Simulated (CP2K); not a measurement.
# C4H6S (2,3-dihydrothiophene): BLYP-D3(BJ)/DZVP-MOLOPT-SR-GTH (core potential), part 2 of 2

CP2K 2026.2.

## (3) The distorted shape at the same level

job.inp

```
&FORCE_EVAL
 METHOD Quickstep
 &DFT
  BASIS_SET_FILE_NAME BASIS_MOLOPT
  POTENTIAL_FILE_NAME GTH_POTENTIALS
  &QS
   METHOD GPW
   EPS_DEFAULT 1.0E-10
  &END QS
  &MGRID
   CUTOFF 400
   REL_CUTOFF 50
   NGRIDS 4
  &END MGRID
  &POISSON
   PERIODIC NONE
   POISSON_SOLVER MULTIPOLE
  &END POISSON
  &SCF
   SCF_GUESS ATOMIC
   EPS_SCF 1.0E-06
   MAX_SCF 40
   &OT
    MINIMIZER DIIS
    PRECONDITIONER FULL_ALL
   &END OT
   &OUTER_SCF
    EPS_SCF 1.0E-06
    MAX_SCF 5
   &END OUTER_SCF
  &END SCF
  &XC
   &XC_FUNCTIONAL BLYP
   &END XC_FUNCTIONAL
   &VDW_POTENTIAL
    POTENTIAL_TYPE PAIR_POTENTIAL
    &PAIR_POTENTIAL
     TYPE DFTD3(BJ)
     PARAMETER_FILE_NAME dftd3.dat
     REFERENCE_FUNCTIONAL BLYP
     R_CUTOFF 15
    &END PAIR_POTENTIAL
   &END VDW_POTENTIAL
  &END XC
  ! extra output
  &PRINT
   &MOMENTS
    PERIODIC F
    REFERENCE COM
    MAX_MOMENT 1
   &END MOMENTS
   &MO_CUBES
    NLUMO 1
    NHOMO -1
    WRITE_CUBE F
   &END MO_CUBES
   &HIRSHFELD OFF
   &END HIRSHFELD
  &END PRINT
 &END DFT
 &SUBSYS
  ! vacuum box
  &CELL
   ABC 10.8 11.1 10.2
   PERIODIC NONE
  &END CELL
  &COORD
   SCALED T
   C    0.50792130   0.59971622   0.49305662
   C    0.59923611   0.57276126   0.57538995
   S    0.59497685   0.42640991   0.63875270
   C    0.43766204   0.40740991   0.57729191
   C    0.42185648   0.49686036   0.46471348
   H    0.50020833   0.68598649   0.44413505
   H    0.67478241   0.63136486   0.60343897
   H    0.42423611   0.31401351   0.54775270
   H    0.37413426   0.42808559   0.65752721
   H    0.45491083   0.44293856   0.34247279
   H    0.32521759   0.52509459   0.45632132
  &END COORD
  &KIND C
   BASIS_SET DZVP-MOLOPT-SR-GTH-q4
   POTENTIAL GTH-BLYP-q4
  &END KIND
  &KIND S
   BASIS_SET DZVP-MOLOPT-SR-GTH-q6
   POTENTIAL GTH-BLYP-q6
  &END KIND
  &KIND H
   BASIS_SET DZVP-MOLOPT-SR-GTH-q1
   POTENTIAL GTH-BLYP-q1
  &END KIND
 &END SUBSYS
&END FORCE_EVAL

&GLOBAL
 PROJECT job
 RUN_TYPE ENERGY
 PRINT_LEVEL MEDIUM
&END GLOBAL
```

Started as:

```bash
OMP_NUM_THREADS=1 cp2k.psmp job.inp > job.out
```

What it wrote:

```text
CP2K| version string:                                       CP2K version 2026.2
 CP2K| Input file name                                                   job.inp

 GLOBAL| Basis set file name                                        BASIS_MOLOPT
 GLOBAL| Potential file name                                      GTH_POTENTIALS
 GLOBAL| Coordinate file name                                      __STD_INPUT__
 GLOBAL| Method name                                                        CP2K
 GLOBAL| Project name                                                        job
 GLOBAL| Run type                                                         ENERGY
 GLOBAL| FFT library                                                       FFTW3
 GLOBAL| Diagonalization library                                       ScaLAPACK
 GLOBAL| Global print level                                               MEDIUM
 GLOBAL| Total number of message passing processes                             1
 GLOBAL| Number of threads for this process                                    1
 GLOBAL| CPU model name                                                  UNKNOWN

 CELL| Volume [angstrom^3]:                                          1222.776000
 CELL| Vector a [angstrom]:      10.800     0.000     0.000   |a| =    10.800000
 CELL| Vector b [angstrom]:       0.000    11.100     0.000   |b| =    11.100000
 CELL| Vector c [angstrom]:       0.000     0.000    10.200   |c| =    10.200000
 CELL| Angle (b,c), alpha [degree]:                                    90.000000
 CELL| Angle (a,c), beta  [degree]:                                    90.000000
 CELL| Angle (a,b), gamma [degree]:                                    90.000000
 CELL| Numerically orthorhombic:                                             YES
 CELL| Periodicity                                                          NONE

 GENERATE|  Preliminary Number of Bonds generated:                             0
 GENERATE|  Achieved consistency in connectivity generation.

 PW_GRID| Information for grid number                                          1
 PW_GRID| Cutoff [a.u.]                                                     25.8
 PW_GRID| spherical cutoff:                                                   NO
 PW_GRID|   Bounds   1              0      49                Points:          50
 PW_GRID|   Bounds   2              0      49                Points:          50
 PW_GRID|   Bounds   3              0      49                Points:          50
 PW_GRID| Volume element (a.u.^3)  0.6601E-01     Volume (a.u.^3)      8251.7016
 PW_GRID| Grid span                                                    HALFSPACE

 DFT| Spin restricted Kohn-Sham (RKS) calculation                            RKS
 DFT| Multiplicity                                                             1
 DFT| Number of spin states                                                    1
 DFT| Charge                                                                   0
 DFT| Self-interaction correction (SIC)                                       NO
 DFT| Cutoffs: density                                              1.000000E-10
 DFT|          gradient                                             1.000000E-10
 DFT|          tau                                                  1.000000E-10
 DFT|          cutoff_smoothing_range                               0.000000E+00
 DFT| XC density smoothing                                                  NONE
 DFT| XC derivatives                                                          PW

 FUNCTIONAL| BECKE88:
 FUNCTIONAL| LYP:

 vdW POTENTIAL|                                                   Pair Potential
 vdW POTENTIAL|          DFT-D3 (Version 3.1)
 vdW POTENTIAL|          Potential Form: S. Grimme et al, JCP 132: 154104 (2010)
 vdW POTENTIAL|          BJ Damping: S. Grimme et al, JCC 32: 1456 (2011)
 vdW POTENTIAL|          Cutoff Radius [Bohr]:                             28.35
 vdW POTENTIAL|          s6 Scaling Factor:                               1.0000
 vdW POTENTIAL|          a1 Damping Factor:                               0.4298
 vdW POTENTIAL|          s8 Scaling Factor:                               2.6996
 vdW POTENTIAL|          a2 Damping Factor:                               4.2359
 vdW POTENTIAL|          Cutoff for CN calculation:                   0.1000E-05

 QS| Method:                                                                 GPW
 QS| Density plane wave grid type                        NON-SPHERICAL FULLSPACE
 QS| Number of grid levels:                                                    4
 QS| Density cutoff [a.u.]:                                                200.0
 QS| Multi grid cutoff [a.u.]: 1) grid level                               200.0
 QS|                           2) grid level                                66.7
 QS|                           3) grid level                                22.2
 QS|                           4) grid level                                 7.4
 QS| Grid level progression factor:                                          3.0
 QS| Relative density cutoff [a.u.]:                                        25.0
 QS| Interaction thresholds: eps_pgf_orb:                                1.0E-05
 QS|                         eps_filter_matrix:                          0.0E+00
 QS|                         eps_core_charge:                            1.0E-12
 QS|                         eps_rho_gspace:                             1.0E-10
 QS|                         eps_rho_rspace:                             1.0E-10
 QS|                         eps_gvg_rspace:                             1.0E-05
[... 153 lines left out ...]
  Step     Update method      Time    Convergence         Total energy    Change
[... 1 line left out ...]
  Decoupling Energy:                                               0.0006593561
[... 1 line left out ...]
  Decoupling Energy:                                               0.0012807283
[... 1 line left out ...]
  Decoupling Energy:                                               0.0011487351
[... 1 line left out ...]
  Decoupling Energy:                                               0.0001464178
[... 1 line left out ...]
  Decoupling Energy:                                               0.0001381790
[... 1 line left out ...]
  Decoupling Energy:                                               0.0000130973
[... 1 line left out ...]
  Decoupling Energy:                                               0.0000090845
[... 1 line left out ...]
  Decoupling Energy:                                               0.0000028150
[... 1 line left out ...]
  Decoupling Energy:                                               0.0000041609
[... 1 line left out ...]
  Decoupling Energy:                                               0.0000062166
[... 1 line left out ...]
  Decoupling Energy:                                               0.0000045915
[... 1 line left out ...]
  Decoupling Energy:                                               0.0000055935
[... 1 line left out ...]
  Decoupling Energy:                                               0.0000053613
[... 1 line left out ...]
  Decoupling Energy:                                               0.0000052601
[... 1 line left out ...]
  Decoupling Energy:                                               0.0000054386
    15 OT DIIS     0.15E+00    1.6     0.00012632       -36.3317838557 -1.93E-06
  Decoupling Energy:                                               0.0000053550
    16 OT DIIS     0.15E+00    1.7     0.00005621       -36.3317846966 -8.41E-07
  Decoupling Energy:                                               0.0000053643
    17 OT DIIS     0.15E+00    1.7     0.00003979       -36.3317849222 -2.26E-07
  Decoupling Energy:                                               0.0000053905
    18 OT DIIS     0.15E+00    1.7     0.00002649       -36.3317850027 -8.05E-08
  Decoupling Energy:                                               0.0000053519
    19 OT DIIS     0.15E+00    1.7     0.00001509       -36.3317850425 -3.98E-08
  Decoupling Energy:                                               0.0000053748
    20 OT DIIS     0.15E+00    1.6     0.00001038       -36.3317850558 -1.32E-08
  Decoupling Energy:                                               0.0000053649
    21 OT DIIS     0.15E+00    1.6     0.00000908       -36.3317850598 -4.03E-09
  Decoupling Energy:                                               0.0000053637
    22 OT DIIS     0.15E+00    1.5     0.00000537       -36.3317850630 -3.16E-09
  Decoupling Energy:                                               0.0000053676
    23 OT DIIS     0.15E+00    1.6     0.00000440       -36.3317850640 -1.04E-09
  Decoupling Energy:                                               0.0000053646
    24 OT DIIS     0.15E+00    1.6     0.00000218       -36.3317850649 -8.97E-10
  Decoupling Energy:                                               0.0000053649
    25 OT DIIS     0.15E+00    1.6     0.00000148       -36.3317850653 -3.60E-10
  Decoupling Energy:                                               0.0000053655
    26 OT DIIS     0.15E+00    1.5     0.00000112       -36.3317850654 -1.39E-10
  Decoupling Energy:                                               0.0000053643
    27 OT DIIS     0.15E+00    1.6     0.00000067       -36.3317850655 -8.90E-11

  *** SCF run converged in    27 steps ***

  Electronic density on regular grids:        -28.0000000000        0.0000000000
  Core density on regular grids:               27.9999999975       -0.0000000025
  Total charge density on r-space grids:       -0.0000000024
  Total charge density g-space grids:          -0.0000000024

  Overlap energy of the core charge distribution:               0.00000260310870
  Self energy of the core charge distribution:                -86.04635356478389
  Core Hamiltonian energy:                                     25.19513108010841
  Hartree energy:                                              35.73369996964028
  Exchange-correlation energy:                                -11.19205196644687
  Dispersion energy:                                           -0.02221318711081

  Total energy:                                               -36.33178506548418

  outer SCF iter =    1 RMS gradient =   0.67E-06 energy =        -36.3317850655
  outer SCF loop converged in   1 iterations or   27 steps

 !-----------------------------------------------------------------------------!
                     Mulliken Population Analysis

 #  Atom  Element  Kind  Atomic population                           Net charge
       1     C        1          4.038745                             -0.038745
       2     C        1          4.116962                             -0.116962
       3     S        2          5.869982                              0.130018
[... 7 lines of this table left out ...]
      11     H        3          0.930931                              0.069069
 # Total charge                             28.000000                  0.000000

 !-----------------------------------------------------------------------------!

 ELECTRIC/MAGNETIC MOMENTS
  Reference Point [Bohr]             10.77227111     10.14465089     10.94142632
  Charges
    Electronic=    -28.00000000    Core=    28.00000000    Total=     0.00000000
  Dipoles are based on the traditional operator.
  Dipole moment [Debye]
    X= -0.9533044E+00 Y=  0.2629325E+00 Z= -0.4845579E+00  Total=      1.1012353

  Eigenvalues of the occupied subspace spin            1
 ---------------------------------------------
      -0.76678028     -0.64760282     -0.63915815     -0.51237832
      -0.47552543     -0.43478841     -0.40203146     -0.33914473
      -0.32802595     -0.31762282     -0.29529717     -0.27648050
      -0.25271504     -0.16005568
 Fermi Energy [eV] :   -4.355337

  Using OT eigensolver for additional unoccupied orbitals spin            1
  Lowest Eigenvalues of the unoccupied subspace spin            1
 -----------------------------------------------------
 OT| Eigensolver reached convergence in 107 iterations
      -0.01476256

 HOMO - LUMO gap [eV] :    3.953627

 ENERGY| Total FORCE_EVAL ( QS ) energy [hartree]            -36.331785065484176

 MEMORY| Estimated peak process memory [MiB]                                 930

 -------------------------------------------------------------------------------
 ----                             MULTIGRID INFO                            ----
 -------------------------------------------------------------------------------
 count for grid        1:           6937          cutoff [a.u.]          200.00
 count for grid        2:           5709          cutoff [a.u.]           66.67
 count for grid        3:           2556          cutoff [a.u.]           22.22
 count for grid        4:            806          cutoff [a.u.]            7.41
 total gridlevel count  :          16008

 -------------------------------------------------------------------------------
 -                                                                             -
 -                                T I M I N G                                  -
 -                                                                             -
 -------------------------------------------------------------------------------
 SUBROUTINE                       CALLS  ASD         SELF TIME        TOTAL TIME
                                MAXIMUM       AVERAGE  MAXIMUM  AVERAGE  MAXIMUM
 CP2K                                 1  1.0    0.159    0.159   46.766   46.766
 qs_energies                          1  2.0    0.000    0.000   45.967   45.967
 scf_env_do_scf                       1  3.0    0.000    0.000   44.850   44.850
 scf_env_do_scf_inner_loop           27  4.0    0.003    0.003   43.288   43.288
 qs_ks_update_qs_env                 28  5.0    0.000    0.000   36.652   36.652
 rebuild_ks_matrix                   27  6.0    0.000    0.000   36.650   36.650
 qs_ks_build_kohn_sham_matrix        27  7.0    0.004    0.004   36.650   36.650
 fft_wrap_pw1pw2                    465 10.3    0.011    0.011   32.596   32.596
 fft_wrap_pw1pw2_200                300 11.8    3.090    3.090   31.704   31.704
 qs_vxc_create                       27  8.0    0.001    0.001   26.141   26.141
 xc_vxc_pw_create                    27  9.0    0.341    0.341   26.141   26.141
 xc_pw_derive                       162 11.0    0.002    0.002   19.008   19.008
 fft3d_s                            466 12.3   15.284   15.284   15.293   15.293
 xc_pw_divergence                    27 10.0    0.001    0.001   14.413   14.413
 xc_rho_set_and_dset_create          27 10.0    1.186    1.186   11.235   11.235
 -------------------------------------------------------------------------------

 -------------------------------------------------------------------------------
```

Run time: 47 s. Hardware: 1 thread of Arm Neoverse V1, shared host; peak memory 0.94 GiB.

## (4) Results

The summary covers parts 1 to 2.

At BLYP-D3(BJ)/DZVP-MOLOPT-SR-GTH (core potential):

```
                                                          quantity          value
                                         first shape: total energy   -36.36596 Eh
                                        first shape: dipole moment         1.24 D
                                          first shape: HOMO energy       -4.32 eV
                                          first shape: LUMO energy       -0.24 eV
                                        first shape: HOMO–LUMO gap        4.09 eV
                                    first shape: dispersion energy  -57.24 kJ/mol
                                     distorted shape: total energy   -36.33179 Eh
                                    distorted shape: dipole moment         1.10 D
                                      distorted shape: HOMO energy       -4.36 eV
                                      distorted shape: LUMO energy       -0.40 eV
                                    distorted shape: HOMO–LUMO gap        3.95 eV
                                distorted shape: dispersion energy  -58.32 kJ/mol
energy change with the C5–H10 bond stretched from 1.099 to 1.428 Å       0.930 eV
```

**Reading.** With the C5–H10 bond stretched from 1.099 to 1.428 Å the energy rises by 0.93 eV (89.7 kJ/mol). The first shape isn't relaxed at this level, so the change isn't measured from a minimum.
